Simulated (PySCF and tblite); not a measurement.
C₃H₆O₃, numbered as in [CH2:1]1[O:2][CH2:3][O:4][CH2:5][O:6]1.

Free energies: CAM-B3LYP-D3(BJ)/def2-TZVP on PBE0-D3(BJ)/def2-SVP structures plus GFN2-xTB thermal terms, symmetry and mirror images included. Conformers within 3 kcal/mol (GFN2-xTB free energy) were kept, 3 at most. GIAO shieldings: PBE0/pcSseg-1. Shifts are against TMS (¹H), TMS (¹³C) at the same level. Run with PySCF (density fitting) and tblite.

The 6-ring runs over atoms 1–2–3–4–5–6. Of a mirror pair one member is shown.

```
conformer                                                          shape  weight %  dipole D
        1                                                   6-ring chair      99.8      1.94
        2  6-ring twist-boat (ring torsions 66, -31, -31, 66, -32, -31°)       0.2      0.74
```

Task: How does the computed dipole moment compare with the measured one in the gas phase?

Result: Computed: 1.94 D in the leading conformer, 1.94 D as root mean square over the ensemble. Measured: 2.08 D (NIST CCCBDB Release 22 (SRD 101), experimental dipoles), which may belong to one conformer.

Run time: the calculation behind this (12 atoms in its input) took 61 s (wall time) on one thread of Arm Neoverse V1. The host was shared, so the time is rough.
